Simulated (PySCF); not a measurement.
**Electronic absorption of C2H2FOP**

Compound: C2H2FOP.
SMILES: `O=[P@@H]1C(F)=C1`

The calculation used TDDFT CAM-B3LYP/def2-SVPD, vertical, gas phase, core orbitals frozen in the response in PySCF. Geometry: GFN2-xTB; no solvent, vibrations or thermal averaging.

Problem. List the vertical singlet excitations with oscillator strengths and describe the spectrum.

Solution. 

```
state  E (eV)  λ (nm)       f     main configurations (H = HOMO, L = LUMO)
   S1    5.95   208.3  0.0035                                    H→L (92%)
   S2    6.59   188.1  0.0024                     H-2→L (43%), H-1→L (42%)
   S3    6.87   180.6   0.015        H-1→L (40%), H-2→L (22%), H→L+2 (18%)
   S4    7.01   176.8   0.021      H→L+1 (44%), H-1→L+1 (23%), H→L+2 (10%)
   S5    7.19   172.5   0.020      H-1→L+1 (34%), H→L+3 (15%), H→L+1 (11%)
   S6    7.43   166.8   0.031      H-2→L+1 (27%), H→L+1 (18%), H→L+3 (12%)
   S7    7.68   161.4   0.025      H→L+3 (28%), H→L+2 (24%), H-2→L+1 (14%)
   S8    7.80   158.9   0.081  H-2→L+1 (22%), H-1→L+2 (20%), H-1→L+3 (19%)
```

Triplets (Tamm–Dancoff): T1 4.87 eV, H-2→L (62%), H-1→L (19%); T2 5.34 eV, H→L (91%); T3 5.99 eV, H→L+1 (63%), H→L+4 (11%), H→L+3 (10%).

The lowest singlet lies at 5.95 eV (208 nm, ultraviolet) and is very weak; its leading configuration is HOMO→LUMO (92%). The most intense listed level is S8 at 7.80 eV (159 nm, f = 0.081), 1.85 eV above S1. It is the last of those listed, so stronger ones may follow. Löwdin shares by element: HOMO oxygen 43%, carbon 29%, phosphorus 18%; LUMO carbon 62%, phosphorus 16%, fluorine 8%. Of the 8 states listed, 6 reach f = 0.01 and none stays under 0.0005. Weighted by f, the mean energy of these states is 7.47 eV. Orbital energies (eV): HOMO-3 -12.30, HOMO-2 -10.48, HOMO-1 -10.17, HOMO -9.70, LUMO 0.16, LUMO+1 0.79, LUMO+2 1.23. No computed singlet lies in the visible range (380 to 750 nm); the lowest, at 208 nm, stands 2.69 eV above its violet end (3.26 eV). Singlets were solved by full linear response, triplets in the Tamm–Dancoff approximation.

Time and hardware: the TDDFT CAM-B3LYP/def2-SVPD run behind this (7 atoms in its input) took 7.8 s on one thread of Arm Neoverse V2, with a peak memory of 0.53 GiB. The host was shared with other jobs.
